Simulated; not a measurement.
Band gap (eV) of solids with layered or chain structures (trigonal Te and TlS are built of chains), at two levels: r²SCAN (plane waves, PAW), and HSE06 (PAW).

r²SCAN values are at the measured cell, HSE06 values at the measured cell.

```tsv
solid	r²SCAN	HSE06	shift (eV)
tetradymite Bi2Se3	0.49	0.65	+0.16
rhombohedral A7 Sb	0.00	0.00	0.00
tetradymite Bi2Te3	0.52	0.64	+0.12
litharge PbO	1.51	1.86	+0.35
rhombohedral A7 As	0.00	0.00	0.00
trigonal Te	0.32	0.58	+0.26
TlS (I4/mcm, No. 140)	0.43	0.86	+0.43
rhombohedral A7 Bi	0.00	0.00	0.00
1T (CdI2-type) SnSe2	0.81	1.17	+0.36
1T (CdI2-type) MgI2	4.11	4.45	+0.34
```

The shifts run from 0.00 eV to +0.43 eV, with a median of +0.21 eV.

Over all 10 rows HSE06 is the larger in 7.

Database compounds that came out metallic weren't drawn.

Levels without +SOC have no spin–orbit coupling; where heavier elements are present it shifts gaps, mostly down, and can invert bands. A gap of zero means that the bands touch or overlap. Density-functional gaps are differences of (generalised) Kohn–Sham levels. The program's density-functional and Hartree–Fock values are scalar-relativistic unless marked +SOC, with PAW data made under PBE.
